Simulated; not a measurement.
System: 1T (CdI2-type) HfSe2. Method: r²SCAN+SOC (PAW).

Settings: plane-wave cutoff 560 eV, 12×12×6 k mesh (along the axes of the cell as run), Fermi–Dirac smearing 0.01 eV, PAW data made under PBE.

Cell (measured lattice):

```
CELL_PARAMETERS angstrom
      3.74800     0.00000     0.00000
     -1.87400     3.24586     0.00000
      0.00000     0.00000     6.15900
ATOMIC_POSITIONS crystal
  Hf 0.00000 0.00000 0.00000
  Se 0.33333 0.66667 0.25283
  Se 0.66667 0.33333 0.74717
```

### Question
Predict the band gap and smallest direct gap on the k points sampled.

### Answer

- band gap = 0.62 eV (indirect)
- smallest direct gap on the k points sampled = 1.52 eV

Note: cell and atoms aren't relaxed at this level (pressure 1.2 GPa).
